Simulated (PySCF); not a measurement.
# doublet C3H2O+: levels of theory compared

Wanted: a comparison of 6 runs (U-revPBE/def2-SVPD, UB3LYP/def2-SVPD, UM06-2X/def2-SVPD, UM06-L/def2-SVPD, UPBE0/def2-SVPD, UTPSS/def2-SVPD) of doublet C3H2O+. 

The calculation is run with PySCF 2.14.0.

## 1. The structure to begin with

C3H2O+ has 6 atoms, charge +1, and is taken as a doublet. As SMILES of the parent species, `O=c1cc1`. Geometry: relaxed at PBE0-D4/def2-TZVP. That shape belongs to the parent species and isn't relaxed for this state.

Bond lengths: O1–C2 1.196 Å, C2–C3 1.424 Å, C2–C4 1.424 Å, C3–C4 1.339 Å, C3–H5 1.083 Å, C4–H6 1.083 Å. Angles: O1–C2–C3 152.0°, O1–C2–C4 152.0°, C3–C2–C4 56.1°, C2–C3–C4 62.0°, C2–C4–C3 62.0°, C2–C3–H5 154.0°, C4–C3–H5 144.1°, C2–C4–H6 154.0°, C3–C4–H6 144.1°.

## 2. The energy at U-revPBE/def2-SVPD (run 1)

File input.xyz:

```xyz
6
C3H2O
O     -0.019410    -1.860760     0.851810
C     -0.008060    -0.772930     0.353820
C      0.589100     0.229390    -0.462270
C     -0.581400     0.509900     0.123850
H      1.361720     0.623210    -1.110520
H     -1.341940     1.271190     0.243330
```

File run.py:

```python
from pyscf import gto, dft

mol = gto.M(
    atom='input.xyz',
    basis='def2-svpd',
    verbose=4,
    charge=1,
    max_memory=1860,
    spin=1,
)

calc0 = dft.UKS(mol)
calc0.xc = 'revpbe'
calc0.conv_tol = 1e-10
calc0.grids.level = 5
calc0.kernel()
if not calc0.converged:
    calc0 = calc0.newton().run(calc0.mo_coeff, calc0.mo_occ)

etot = calc0.e_tot
print('Final energy', etot)
```

Started as:

```console
$ OMP_NUM_THREADS=1 python run.py
```

Standard output:

```text
PySCF version 2.14.0

[... 110 lines left out ...]
converged SCF energy = -190.125978319149  <S^2> = 0.75349504  2S+1 = 2.003492
Final energy -190.12597831914852
```

Wall time 32 s (1 thread of Arm Neoverse V1, shared host); peak memory 0.51 GiB.

## 3. The energy at UB3LYP/def2-SVPD (run 2)

File calc.py:

```python
from pyscf import gto, dft

molecule = gto.Mole()
molecule.atom = '''
O   -0.019410  -1.860760   0.851810
C   -0.008060  -0.772930   0.353820
C    0.589100   0.229390  -0.462270
C   -0.581400   0.509900   0.123850
H    1.361720   0.623210  -1.110520
H   -1.341940   1.271190   0.243330
'''
molecule.basis = 'def2-svpd'
molecule.charge = 1
molecule.verbose = 3
molecule.spin = 1
molecule.max_memory = 1860
molecule.build()

mf = dft.UKS(molecule)
mf.xc = 'b3lyp'
mf.conv_tol = 1e-10
mf.grids.level = 5
mf.kernel()
if not mf.converged:
    mf = mf.newton().run(mf.mo_coeff, mf.mo_occ)

e_tot = mf.e_tot
print(f'total energy: {e_tot:.8f} hartree')
```

Started as:

```console
$ OMP_NUM_THREADS=1 python calc.py
```

Standard output:

```text
converged SCF energy = -190.161327311887  <S^2> = 0.75675756  2S+1 = 2.0067462
total energy: -190.16132731 hartree
```

It took 33 s on 1 thread of Arm Neoverse V1, shared host; peak memory 0.51 GiB.

Run 3 isn't shown in full; the table further down has it.

## 4. The energy at UM06-L/def2-SVPD (run 4)

File geometry.xyz:

```xyz
6
C3H2O
O     -0.019410    -1.860760     0.851810
C     -0.008060    -0.772930     0.353820
C      0.589100     0.229390    -0.462270
C     -0.581400     0.509900     0.123850
H      1.361720     0.623210    -1.110520
H     -1.341940     1.271190     0.243330
```

File job.py:

```python
from pyscf import gto, dft

mol = gto.M(
    atom='geometry.xyz',
    basis='def2-svpd',
    verbose=3,
    charge=1,
    spin=1,
    max_memory=1860,
)

ks = dft.UKS(mol)
ks.xc = 'm06-l'
ks.grids.level = 5
ks.conv_tol = 1e-10
ks.kernel()
if not ks.converged:
    ks = ks.newton().run(ks.mo_coeff, ks.mo_occ)

energy = ks.e_tot
print('E(%s) = %.9f' % ('M06-L', energy))
```

Started as:

```console
$ OMP_NUM_THREADS=1 python job.py
```

Standard output:

```text
converged SCF energy = -190.149375105883  <S^2> = 0.75599656  2S+1 = 2.0059876
E(M06-L) = -190.149375106
```

Run time: 77 s. Hardware: 1 thread of Arm Neoverse V1, shared host; peak memory 0.56 GiB.

Run 5 isn't shown in full; the table further down has it.

## 5. The energy at UTPSS/def2-SVPD (run 6)

input.xyz is that of step 2.

File calc.py:

```python
from pyscf import gto, dft

system = gto.M(
    atom='input.xyz',
    max_memory=1860,
    basis='def2-svpd',
    verbose=3,
    charge=1,
    spin=1,
)

mf = dft.UKS(system)
mf.xc = 'tpss'
mf.grids.level = 5
mf.conv_tol = 1e-10
mf.kernel()
if not mf.converged:
    mf = mf.newton().run(mf.mo_coeff, mf.mo_occ)

etot = mf.e_tot
print('E = %.10f Eh' % etot)
```

Started as:

```console
$ OMP_NUM_THREADS=1 python calc.py
```

Standard output:

```text
WARN: HOMO -0.307141952962863 >= LUMO -0.307141952962865

converged SCF energy = -190.205291546742  <S^2> = 0.75437396  2S+1 = 2.0043692
E = -190.2052915467 Eh
```

It took 83 s on 1 thread of Arm Neoverse V1, shared host; peak memory 0.56 GiB.

## 6. The series

```csv
run,level,energy (Eh),HOMO energy (eV),LUMO energy (eV),⟨S²⟩,wall time
1,U-revPBE/def2-SVPD,-190.125978,-14.89,-13.33,0.753,32 s
2,UB3LYP/def2-SVPD,-190.161327,-16.33,-12.45,0.757,33 s
3,UM06-2X/def2-SVPD,-190.077114,-17.85,-11.08,0.759,84 s
4,UM06-L/def2-SVPD,-190.149375,-15.21,-13.18,0.756,77 s
5,UPBE0/def2-SVPD,-189.946009,-16.65,-12.10,0.758,32 s
6,UTPSS/def2-SVPD,-190.205292,-15.08,-13.20,0.754,83 s
```

## 7. Results

```
                                 quantity          value
                      run 6: total energy  -190.20529 Eh
run 6: HOMO energy (highest over α and β)      -15.08 eV
 run 6: LUMO energy (lowest over α and β)      -13.20 eV
                              run 6: ⟨S²⟩          0.754
```

In words: Totals of different functionals can't be ranked against each other. All runs together took 5.7 min, the longest 84 s.
